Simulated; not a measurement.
Spin states of [formaldehyde]+, started from a rough parent molecule geometry. Each multiplicity (2, 4) was relaxed separately from this start (or a copy with other small noise):

```xyz
4

C     -0.0025     0.0019    -0.0058
O      1.1822    -0.2318    -0.0036
H     -0.7305    -0.8028    -0.0094
H     -0.4493     1.0327     0.0188
```

Charge 1. Energies are electronic, without zero-point terms. Only these multiplicities were tried. The multiplicity alone is fixed; the spatial state is the one that the search reached.

**Question.** Give the order of the spin states from B3LYP (VWN5)/def2-TZVP (unrestricted).

**Answer.** Doublet < quartet. The doublet lies lowest; the quartet follows 119.3 kcal/mol above it.

```tsv
state	ΔE (kcal/mol)	<S²>	point group	bonding	Hessian
doublet	0.0	0.76	C2v	same bonds	minimum
quartet	119.3	3.76	Cs	same bonds	minimum
```

- doublet: Bond lengths (Å): C1–O2 1.187, C1–H3 1.120, C1–H4 1.120; angles (°): O2–C1–H3 120.2, O2–C1–H4 120.2, H3–C1–H4 119.6.
- quartet: Bonds (Å): C1–O2 1.440, C1–H3 1.114, C1–H4 1.114; angles (°): O2–C1–H3 108.9, O2–C1–H4 108.9, H3–C1–H4 115.1.
